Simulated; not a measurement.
Compare A (`N=C=C(S)Cl`) with its isomer B (`N=C(Cl)C=S`).

Isolated molecules relaxed with PBE0-D4/def2-TZVP; ΔE leaves out vibrations. CBS: MP2 limit from def2 TZ/QZ plus the TZ coupled-cluster correction, frozen cores. DFT in def2-TZVPP. Each species was taken in one conformer, which may not be the lowest.

(1) Which is lower in electronic energy at CCSD(T)/CBS, and by how much? (An estimate is asked.)

(2) Give E(B) − E(A) in kJ/mol with ωB97M-V, PBE0-D4, HF/def2-TZVPP, BLYP-D4, r2SCAN-D4, MP2/def2-TZVPP, CCSD/def2-TZVPP. (Best estimate.)

(3) Does the order hold for the free energy at 298.15 K (harmonic terms from PBE0-D4)? (Estimate.)

Largest T1 diagnostic: 0.014.

Answers

(1) Computed: B, by 59.9 kJ/mol.

(2) The calculation gave: ωB97M-V -48.1, PBE0-D4 -41.5, HF/def2-TZVPP -46.5, BLYP-D4 -43.2, r2SCAN-D4 -42.6, MP2/def2-TZVPP -59.8, CCSD/def2-TZVPP -58.1. None reverses the order clearly.

(3) The calculation gave: Yes: G(B) − G(A) = -51.6 kJ/mol, for one conformer each.

Leaving LDA and LC-ωPBE aside and taking each functional with its dispersion term where it has one, the values, not all of them listed here, spread over 10.8 kJ/mol, from B2PLYP to PBE-D4. From BLYP to BHLYP (50 % exact exchange), in def2-TZVPP and without D4, E(B) − E(A) moves by −4.0 kJ/mol.

Wall-clock times of runs on species here (7 atoms): BLYP-D4/def2-TZVPP single point (2 runs), 2.5 to 2.6 s each; PBE0-D4/def2-TZVPP single point (2 runs), 3.9 to 4 s each; wB97M-V/def2-TZVPP single point (2 runs), 14 to 15 s each; PBE0-D4/def2-TZVP vibrational analysis (2 runs), 2.4 to 2.5 min each. They ran on 2 threads of Arm Neoverse V1. The hosts were shared, so the times are rough. The program was a development build.
